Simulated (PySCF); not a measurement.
Input file for PySCF: R-B3LYP/6-31G* on CH2O (SMILES C=O).

```python
from pyscf import gto, scf, dft, mp
from pyscf.data.elements import chemcore

mol = gto.M(
    atom='''
    C     0.39168889   -0.27633508   -0.19057550
    O     0.82725571    0.51951869    0.59446591
    H    -0.25214035   -1.11790492    0.12813184
    H     0.61155921   -0.20924052   -1.27282901
    ''',
    basis='6-31g*',
    cart=True,
    charge=0, spin=0, verbose=3, max_memory=1800)
mf = dft.RKS(mol, xc='b3lyp')
mf.conv_tol = 1e-8
mf.max_cycle = 100
mf.kernel()
if not mf.converged:
    mf = mf.newton().run(mf.mo_coeff, mf.mo_occ)
```

Output:

```
converged SCF energy = -114.500328914748
```

The run converged.

Cost: around 3 core-seconds (rough).
